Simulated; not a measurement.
Relaxed structures of C$_{3}$H$_{6}$N (charge +1), closed shell (PBE0-D4/def2-TZVP; forces vanish, vibrations not checked; lower isomers may exist, and structures with a doubtful reference or unclear bonds are left out; Å). Computed with an electronic-structure code (basis: def2-TZVPP); correlated methods freeze the cores.

(1) Rank them by CCSD(T) energy, lowest first, and give each one's height above the lowest. Links in brackets join atoms within 1.22 times the sum of their covalent radii (1.1 for two metals). (An estimate is asked for; the value comes from the calculation.)
A.
C₃H₆N ([CH3][C][CH][NH2]), total charge +1
```
10
angstrom
C -1.3939 0.7064 -0.9002
C -0.3749 0.0228 -0.2275
C 0.5222 -0.6773 0.3890
N 1.6695 -0.4876 1.0364
H -1.4484 0.5254 -1.9775
H -2.3622 0.7249 -0.3922
H -0.9854 1.7445 -0.7964
H 0.1405 -1.7136 0.2981
H 2.0688 0.4277 1.1503
H 2.1638 -1.2730 1.4199
```
B.
C₃H₆N ([CH2][C][CH][NH3]), total charge +1
```
10
angstrom
C -1.2111 0.9076 -0.6092
C -0.4060 0.0252 -0.1113
C 0.3796 -0.8901 0.3669
N 1.4848 -0.5138 1.2768
H 1.3889 -0.9633 2.1926
H -2.1272 1.1816 -0.0940
H -0.9935 1.3906 -1.5575
H 0.3172 -1.9520 0.1676
H 1.4929 0.4986 1.4236
H 2.3964 -0.7831 0.8944
```
C.
C₃H₆N ([CH2][CH][CH][NH2]), total charge +1
```
10
angstrom
C -0.9498 0.9208 -0.2503
C -0.7878 -0.2797 0.3189
C 0.4874 -0.8876 0.5576
N 1.6211 -0.2751 0.6046
H -1.6475 -0.8890 0.5725
H -1.9428 1.3160 -0.4301
H -0.1233 1.5362 -0.5927
H 0.5249 -1.9611 0.7276
H 1.6968 0.7301 0.5065
H 2.4837 -0.7833 0.7530
```

The T1 diagnostic stays at or below 0.017. The restricted Hartree–Fock reference is unstable towards an unrestricted one at one or more of these structures.

## Answers

(1) The calculation gives: C (0.00 kcal/mol), B (23.01 kcal/mol), A (56.94 kcal/mol). Heights count from the lowest.

For scale, one of the runs: CCSD(T)/def2-TZVPP, 208 basis functions, launched by `dft run in.yaml --threads 2 --pin off --events-out ev --progress --plain --max-ram 4352MiB`. Time: 24 s of wall clock on 2 CPU threads of an AMD EPYC 9R45; the host was shared. Peak host memory: 3 GiB.
